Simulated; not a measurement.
Nudged elastic band run: BH$_{5}$N$_{2}$

input.yaml

```yaml
crystal:
  periodic: [false, false, false]
  atoms:
    - { symbol: B, position_ang: [0.165008, -0.276647, 0.18398] }
    - { symbol: H, position_ang: [-0.012159, -0.981683, 1.165298] }
    - { symbol: "N", position_ang: [1.494285, 0.09881, -0.142941] }
    - { symbol: H, position_ang: [2.289784, -0.200768, 0.414707] }
    - { symbol: H, position_ang: [1.753628, 0.683151, -0.937444] }
    - { symbol: "N", position_ang: [-0.968813, 0.124355, -0.569983] }
    - { symbol: H, position_ang: [-1.911403, -0.157949, -0.314593] }
    - { symbol: H, position_ang: [-0.93343, 0.710731, -1.403623] }
basis:
  gaussian: { orbitals: def2-SVP }
hamiltonian:
  xc: pbe
  dispersion: d4
neb:
  order_check: false
  images: 9
  f_tol: 0.03
  max_iterations: 60
  final_atoms:
    - { symbol: B, position_ang: [-0.77913785, -0.33231533, 0.60477355] }
    - { symbol: H, position_ang: [1.3116171, -0.28760415, 0.98886952] }
    - { symbol: "N", position_ang: [2.01334551, -0.02173404, 0.26801033] }
    - { symbol: H, position_ang: [1.87219738, -0.66414255, -0.5229511] }
    - { symbol: H, position_ang: [1.75630281, 0.92104537, -0.05339557] }
    - { symbol: "N", position_ang: [-1.27700529, 0.03431411, -0.63964644] }
    - { symbol: H, position_ang: [-2.29126702, 0.01488403, -0.79969648] }
    - { symbol: H, position_ang: [-0.72915264, 0.33555255, -1.45056281] }
  initial_path:
    images:
      - { positions_ang: [[0.165008, -0.276647, 0.18398], [-0.012159, -0.981683, 1.165298], [1.494285, 0.09881, -0.142941], [2.289784, -0.200768, 0.414707], [1.753628, 0.683151, -0.937444], [-0.968813, 0.124355, -0.569983], [-1.911403, -0.157949, -0.314593], [-0.93343, 0.710731, -1.403623]] }
      - { positions_ang: [[0.13278288, -0.21868977, 0.14799058], [0.13227645, -0.78499709, 1.17249081], [1.54443587, 0.06723165, -0.0815594], [2.26527005, -0.36060318, 0.31548522], [1.84895891, 0.7133603, -0.77725802], [-1.04524671, 0.11136966, -0.60545893], [-1.93959937, -0.27151282, -0.37652328], [-1.06197806, 0.74384125, -1.39976597]] }
      - { positions_ang: [[0.10055776, -0.16073254, 0.11200116], [0.27671189, -0.58831117, 1.17968362], [1.59458673, 0.03565331, -0.0201778], [2.2407561, -0.52043837, 0.21626344], [1.94428981, 0.74356959, -0.61707205], [-1.12168042, 0.09838432, -0.64093487], [-1.96779575, -0.38507664, -0.43845356], [-1.19052613, 0.7769515, -1.39590894]] }
      - { positions_ang: [[0.06833264, -0.10277531, 0.07601173], [0.42114734, -0.39162526, 1.18687643], [1.6447376, 0.00407496, 0.04120379], [2.21624215, -0.68027355, 0.11704166], [2.03962072, 0.77377889, -0.45688607], [-1.19811413, 0.08539898, -0.6764108], [-1.99599212, -0.49864047, -0.50038383], [-1.31907419, 0.81006175, -1.39205191]] }
      - { positions_ang: [[0.03610752, -0.04481807, 0.04002231], [0.56558278, -0.19493935, 1.19406924], [1.69488847, -0.02750338, 0.10258539], [2.19172819, -0.84010873, 0.01781988], [2.13495163, 0.80398819, -0.2967001], [-1.27454784, 0.07241364, -0.71188673], [-2.0241885, -0.61220429, -0.56231411], [-1.44762225, 0.843172, -1.38819488]] }
      - { positions_ang: [[0.0038824, 0.01313916, 0.00403289], [0.71001823, 0.00174656, 1.20126204], [1.74503933, -0.05908173, 0.16396699], [2.16721424, -0.99994392, -0.0814019], [2.23028254, 0.83419748, -0.13651412], [-1.35098155, 0.0594283, -0.74736266], [-2.05238487, -0.72576811, -0.62424439], [-1.57617031, 0.87628225, -1.38433785]] }
      - { positions_ang: [[-0.15272165, -0.05595174, 0.12418102], [0.830338, -0.05612358, 1.15878354], [1.79870057, -0.05161219, 0.18477566], [2.10821087, -0.93278364, -0.16971174], [2.13548659, 0.85156706, -0.11989041], [-1.3361863, 0.05440547, -0.72581942], [-2.1001613, -0.57763768, -0.65933481], [-1.40676678, 0.76813631, -1.39758284]] }
      - { positions_ang: [[-0.3093257, -0.12504264, 0.24432915], [0.95065778, -0.11399372, 1.11630503], [1.8523618, -0.04414265, 0.20558433], [2.0492075, -0.86562337, -0.25802158], [2.04069065, 0.86893664, -0.1032667], [-1.32139105, 0.04938263, -0.70427617], [-2.14793773, -0.42950725, -0.69442523], [-1.23736324, 0.65999037, -1.41082783]] }
      - { positions_ang: [[-0.46592975, -0.19413353, 0.36447728], [1.07097755, -0.17186386, 1.07382653], [1.90602304, -0.03667311, 0.226393], [1.99020412, -0.7984631, -0.34633142], [1.9458947, 0.88630622, -0.08664299], [-1.3065958, 0.04435979, -0.68273293], [-2.19571416, -0.28137683, -0.72951564], [-1.06795971, 0.55184443, -1.42407283]] }
      - { positions_ang: [[-0.6225338, -0.26322443, 0.48462542], [1.19129733, -0.22973401, 1.03134802], [1.95968427, -0.02920358, 0.24720166], [1.93120075, -0.73130282, -0.43464126], [1.85109876, 0.90367579, -0.07001928], [-1.29180054, 0.03933695, -0.66118968], [-2.24349059, -0.1332464, -0.76460606], [-0.89855617, 0.44369849, -1.43731782]] }
      - { positions_ang: [[-0.77913785, -0.33231533, 0.60477355], [1.3116171, -0.28760415, 0.98886952], [2.01334551, -0.02173404, 0.26801033], [1.87219738, -0.66414255, -0.5229511], [1.75630281, 0.92104537, -0.05339557], [-1.27700529, 0.03431411, -0.63964644], [-2.29126702, 0.01488403, -0.79969648], [-0.72915264, 0.33555255, -1.45056281]] }
```

Run as:

```bash
$ dft run input.yaml --threads 1 --pin off --max-ram 2048MiB --backend cpu --events-out ev --progress --plain --runs-dir out
```

Output, in part (warnings, iteration lines):

```
NEB end point (image 0): max|allowed force component| = 1.022e-2 eV/Å (the criterion of neb.relax_end_points is 1.000e-2)
NEB end point (image 10): max|allowed force component| = 3.935e-3 eV/Å (the criterion of neb.relax_end_points is 1.000e-2)
NEB iter   1: max|band force component| = 8.818e0 eV/Å  barrier→ = 6.1224 eV  barrier← = 1.8779 eV  Δτ_max = 0.2000 Å  (328 SCF iters)
NEB iter   2: max|band force component| = 2.111e0 eV/Å  barrier→ = 4.9793 eV  barrier← = 0.7348 eV  Δτ_max = 0.1988 Å  (295 SCF iters)
NEB iter   3: max|band force component| = 1.729e0 eV/Å  barrier→ = 4.6861 eV  barrier← = 0.4415 eV  Δτ_max = 0.2000 Å  (279 SCF iters)
NEB iter   4: max|band force component| = 2.556e0 eV/Å  barrier→ = 4.4810 eV  barrier← = 0.2365 eV  Δτ_max = 0.1011 Å  (274 SCF iters)
NEB iter   5: max|band force component| = 1.704e0 eV/Å  barrier→ = 4.4415 eV  barrier← = 0.1970 eV  Δτ_max = 0.1012 Å  (253 SCF iters)
NEB iter   6: max|band force component| = 1.508e0 eV/Å  barrier→ = 4.3754 eV  barrier← = 0.1309 eV  Δτ_max = 0.1973 Å  (251 SCF iters)
NEB iter   7: max|band force component| = 1.235e0 eV/Å  barrier→ = 4.3360 eV  barrier← = 0.0915 eV  Δτ_max = 0.2000 Å  (278 SCF iters)
NEB iter   8: max|band force component| = 9.800e-1 eV/Å  barrier→ = 4.3649 eV  barrier← = 0.1204 eV  Δτ_max = 0.1001 Å  (286 SCF iters)
NEB iter   9: max|band force component| = 8.917e-1 eV/Å  barrier→ = 4.3241 eV  barrier← = 0.0796 eV  Δτ_max = 0.1013 Å  (255 SCF iters)
NEB iter  10: max|band force component| = 1.859e0 eV/Å  barrier→ = 4.3414 eV  barrier← = 0.0969 eV  Δτ_max = 0.0503 Å  (262 SCF iters)
NEB iter  11: max|band force component| = 8.432e-1 eV/Å  barrier→ = 4.2777 eV  barrier← = 0.0332 eV  Δτ_max = 0.1015 Å  (254 SCF iters)
NEB iter  12: max|band force component| = 1.076e0 eV/Å  barrier→ = 4.2606 eV  barrier← = 0.0161 eV  Δτ_max = 0.0502 Å  (256 SCF iters)
NEB iter  13: max|band force component| = 6.982e-1 eV/Å  barrier→ = 4.2587 eV  barrier← = 0.0142 eV  Δτ_max = 0.1005 Å  (259 SCF iters)
NEB iter  14: max|band force component| = 6.627e-1 eV/Å  barrier→ = 4.2592 eV  barrier← = 0.0147 eV  Δτ_max = 0.0989 Å  (249 SCF iters)
NEB iter  15: max|band force component| = 5.208e-1 eV/Å  barrier→ = 4.2569 eV  barrier← = 0.0124 eV  Δτ_max = 0.1020 Å  (251 SCF iters)
NEB iter  16: max|band force component| = 9.682e-1 eV/Å  barrier→ = 4.3109 eV  barrier← = 0.0664 eV  Δτ_max = 0.0507 Å  (252 SCF iters)
NEB iter  17: max|band force component| = 5.886e-1 eV/Å  barrier→ = 4.2673 eV  barrier← = 0.0228 eV  Δτ_max = 0.0506 Å  (259 SCF iters)
NEB iter  18: max|band force component| = 4.048e-1 eV/Å  barrier→ = 4.2587 eV  barrier← = 0.0142 eV  CI = image 9  Δτ_max = 0.1005 Å  (255 SCF iters)
NEB iter  19: max|band force component| = 7.969e-1 eV/Å  barrier→ = 4.2664 eV  barrier← = 0.0219 eV  CI = image 9  Δτ_max = 0.0499 Å  (255 SCF iters)
NEB iter  20: max|band force component| = 2.802e-1 eV/Å  barrier→ = 4.2665 eV  barrier← = 0.0219 eV  CI = image 9  Δτ_max = 0.0995 Å  (255 SCF iters)
NEB iter  21: max|band force component| = 9.579e-1 eV/Å  barrier→ = 4.2769 eV  barrier← = 0.0324 eV  CI = image 9  Δτ_max = 0.0495 Å  (260 SCF iters)
NEB iter  22: max|band force component| = 3.112e-1 eV/Å  barrier→ = 4.2869 eV  barrier← = 0.0424 eV  CI = image 9  Δτ_max = 0.1013 Å  (261 SCF iters)
NEB iter  23: max|band force component| = 9.335e-1 eV/Å  barrier→ = 4.3064 eV  barrier← = 0.0619 eV  CI = image 9  Δτ_max = 0.0503 Å  (266 SCF iters)
NEB iter  24: max|band force component| = 4.306e-1 eV/Å  barrier→ = 4.3104 eV  barrier← = 0.0659 eV  CI = image 9  Δτ_max = 0.0627 Å  (262 SCF iters)
NEB iter  25: max|band force component| = 4.967e-1 eV/Å  barrier→ = 4.3174 eV  barrier← = 0.0729 eV  CI = image 9  Δτ_max = 0.0996 Å  (260 SCF iters)
NEB iter  26: max|band force component| = 5.650e-1 eV/Å  barrier→ = 4.3217 eV  barrier← = 0.0772 eV  CI = image 9  Δτ_max = 0.0993 Å  (255 SCF iters)
NEB iter  27: max|band force component| = 6.223e-1 eV/Å  barrier→ = 4.3603 eV  barrier← = 0.1158 eV  CI = image 9  Δτ_max = 0.1974 Å  (255 SCF iters)
NEB iter  28: max|band force component| = 1.124e0 eV/Å  barrier→ = 4.4445 eV  barrier← = 0.1999 eV  CI = image 9  Δτ_max = 0.1003 Å  (298 SCF iters)
NEB iter  29: max|band force component| = 8.377e-1 eV/Å  barrier→ = 4.4563 eV  barrier← = 0.2118 eV  CI = image 9  Δτ_max = 0.1973 Å  (257 SCF iters)
NEB iter  30: max|band force component| = 4.934e0 eV/Å  barrier→ = 4.5349 eV  barrier← = 0.2904 eV  CI = image 9  Δτ_max = 0.1000 Å  (272 SCF iters)
NEB iter  31: max|band force component| = 3.047e0 eV/Å  barrier→ = 4.5982 eV  barrier← = 0.3537 eV  CI = image 9  Δτ_max = 0.2000 Å  (256 SCF iters)
NEB iter  32: max|band force component| = 3.194e0 eV/Å  barrier→ = 4.7066 eV  barrier← = 0.4621 eV  CI = image 9  Δτ_max = 0.1000 Å  (266 SCF iters)
NEB iter  33: max|band force component| = 1.312e0 eV/Å  barrier→ = 4.8105 eV  barrier← = 0.5660 eV  CI = image 9  Δτ_max = 0.1992 Å  (260 SCF iters)
NEB iter  34: max|band force component| = 1.599e0 eV/Å  barrier→ = 4.9104 eV  barrier← = 0.6659 eV  CI = image 9  Δτ_max = 0.1988 Å  (266 SCF iters)
NEB iter  35: max|band force component| = 1.654e0 eV/Å  barrier→ = 4.9237 eV  barrier← = 0.6792 eV  CI = image 9  Δτ_max = 0.1989 Å  (271 SCF iters)
NEB iter  36: max|band force component| = 1.477e0 eV/Å  barrier→ = 4.9150 eV  barrier← = 0.6705 eV  CI = image 9  Δτ_max = 0.1991 Å  (271 SCF iters)
NEB iter  37: max|band force component| = 1.177e0 eV/Å  barrier→ = 4.8765 eV  barrier← = 0.6320 eV  CI = image 9  Δτ_max = 0.1982 Å  (296 SCF iters)
NEB iter  38: max|band force component| = 8.204e-1 eV/Å  barrier→ = 4.6374 eV  barrier← = 0.3929 eV  CI = image 9  Δτ_max = 0.2000 Å  (257 SCF iters)
NEB iter  39: max|band force component| = 8.149e-1 eV/Å  barrier→ = 4.6382 eV  barrier← = 0.3937 eV  CI = image 9  Δτ_max = 0.2000 Å  (261 SCF iters)
NEB iter  40: max|band force component| = 1.328e0 eV/Å  barrier→ = 4.4893 eV  barrier← = 0.2448 eV  CI = image 9  Δτ_max = 0.1024 Å  (273 SCF iters)
NEB iter  41: max|band force component| = 6.339e-1 eV/Å  barrier→ = 4.4466 eV  barrier← = 0.2021 eV  CI = image 9  Δτ_max = 0.1988 Å  (260 SCF iters)
NEB iter  42: max|band force component| = 7.742e-1 eV/Å  barrier→ = 4.4140 eV  barrier← = 0.1695 eV  CI = image 9  Δτ_max = 0.1000 Å  (270 SCF iters)
NEB iter  43: max|band force component| = 3.943e0 eV/Å  barrier→ = 4.4228 eV  barrier← = 0.1783 eV  CI = image 8  Δτ_max = 0.1009 Å  (259 SCF iters)
NEB iter  44: max|band force component| = 6.603e-1 eV/Å  barrier→ = 4.4150 eV  barrier← = 0.1705 eV  CI = image 9  Δτ_max = 0.1990 Å  (258 SCF iters)
NEB iter  45: max|band force component| = 4.183e0 eV/Å  barrier→ = 4.4235 eV  barrier← = 0.1790 eV  CI = image 8  Δτ_max = 0.1015 Å  (277 SCF iters)
NEB iter  46: max|band force component| = 7.280e-1 eV/Å  barrier→ = 4.4048 eV  barrier← = 0.1603 eV  CI = image 9  Δτ_max = 0.2000 Å  (252 SCF iters)
NEB iter  47: max|band force component| = 3.324e0 eV/Å  barrier→ = 4.4570 eV  barrier← = 0.2125 eV  CI = image 8  Δτ_max = 0.1000 Å  (267 SCF iters)
NEB iter  48: max|band force component| = 2.353e0 eV/Å  barrier→ = 4.4244 eV  barrier← = 0.1799 eV  CI = image 8  Δτ_max = 0.2000 Å  (256 SCF iters)
NEB iter  49: max|band force component| = 8.744e-1 eV/Å  barrier→ = 4.4419 eV  barrier← = 0.1974 eV  CI = image 9  Δτ_max = 0.2000 Å  (269 SCF iters)
NEB iter  50: max|band force component| = 8.951e-1 eV/Å  barrier→ = 4.3976 eV  barrier← = 0.1531 eV  CI = image 9  Δτ_max = 0.1013 Å  (273 SCF iters)
NEB iter  51: max|band force component| = 2.690e0 eV/Å  barrier→ = 4.4129 eV  barrier← = 0.1684 eV  CI = image 8  Δτ_max = 0.1031 Å  (251 SCF iters)
NEB iter  52: max|band force component| = 1.965e0 eV/Å  barrier→ = 4.4208 eV  barrier← = 0.1763 eV  CI = image 9  Δτ_max = 0.1034 Å  (260 SCF iters)
NEB iter  53: max|band force component| = 2.069e0 eV/Å  barrier→ = 4.4082 eV  barrier← = 0.1637 eV  CI = image 8  Δτ_max = 0.0501 Å  (253 SCF iters)
NEB iter  54: max|band force component| = 1.230e0 eV/Å  barrier→ = 4.4105 eV  barrier← = 0.1660 eV  CI = image 9  Δτ_max = 0.1004 Å  (260 SCF iters)
NEB iter  55: max|band force component| = 2.042e0 eV/Å  barrier→ = 4.4282 eV  barrier← = 0.1837 eV  CI = image 8  Δτ_max = 0.1005 Å  (256 SCF iters)
NEB iter  56: max|band force component| = 1.182e0 eV/Å  barrier→ = 4.4076 eV  barrier← = 0.1631 eV  CI = image 9  Δτ_max = 0.2000 Å  (258 SCF iters)
NEB iter  57: max|band force component| = 5.985e-1 eV/Å  barrier→ = 4.3633 eV  barrier← = 0.1188 eV  CI = image 9  Δτ_max = 0.2000 Å  (290 SCF iters)
NEB iter  58: max|band force component| = 1.756e0 eV/Å  barrier→ = 4.6049 eV  barrier← = 0.3604 eV  CI = image 3  Δτ_max = 0.1006 Å  (292 SCF iters)
NEB iter  59: max|band force component| = 1.631e0 eV/Å  barrier→ = 4.5137 eV  barrier← = 0.2692 eV  CI = image 3  Δτ_max = 0.2000 Å  (258 SCF iters)
NEB iter  60: max|band force component| = 1.372e0 eV/Å  barrier→ = 4.4560 eV  barrier← = 0.2115 eV  CI = image 3  Δτ_max = 0.1978 Å  (284 SCF iters)
Error: NEB band did not converge after 60 iterations: max|band force component| = 1.37e0 eV/Å (threshold 3.0e-2); raise `neb.max_iterations` in a new run, which can start from the last band evaluated (`neb.initial_path`, with `crystal.atoms` and `neb.final_atoms` set to its first and last images), …
```

It did not converge within its limit. The band didn't meet its force threshold, so its energies are provisional: the largest band force was still 1.37 eV/Å, and over the last iterations the top moved between 4.46 and 4.60 eV. Inner images lie below an end point, which means an intermediate or an end that isn't the lowest structure nearby. The orbitals stay closed-shell, which can raise the energy where a bond breaks towards radicals; this wasn't checked here.

Final band (atoms are numbered from 1 in the order of the input):

| image | path coordinate (Å) | energy (kcal/mol) | B1–H2 (Å) | B1–N3 (Å) | H2–N3 (Å) |
| --- | --- | --- | --- | --- | --- |
| 0 | 0.00 | 0.0 | 1.22 | 1.42 | 2.27 |
| 1 | 0.87 | 11.4 | 1.21 | 1.41 | 2.13 |
| 2 | 1.74 | 70.8 | 1.33 | 1.41 | 1.73 |
| 3 | 2.61 | 102.8 | 1.91 | 1.55 | 1.11 |
| 4 | 3.50 | 85.1 | 2.39 | 1.66 | 1.06 |
| 5 | 4.40 | 86.2 | 2.18 | 1.67 | 1.04 |
| 6 | 5.29 | 84.2 | 2.15 | 1.62 | 1.03 |
| 7 | 6.19 | 88.6 | 2.24 | 1.86 | 1.03 |
| 8 | 7.08 | 97.1 | 2.37 | 2.48 | 1.02 |
| 9 | 7.97 | 101.1 | 2.24 | 3.13 | 1.05 |
| 10 | 9.12 | 97.9 | 2.13 | 2.83 | 1.04 |

Time of the run: 9.6 min on 1 thread of Arm Neoverse V2 (shared host), peak memory 0.1 GiB.
